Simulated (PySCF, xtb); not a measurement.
trifluoromethane (CHF3), SMILES FC(F)F.

xtb with GFN2-xTB at its own geometry gives an orbital gap of 16.04 eV and a dipole moment of 2.13 D.

The structure is a stationary point at B3LYP-D3(BJ)/def2-TZVP.

**Question.** What does ωB97X/def2-TZVPD (PySCF) give? (The exact figures need the calculation; the answer reports its results.)

**Answer.** gap 16.08 eV (levels -13.98 and 2.10 eV), dipole 1.63 D.
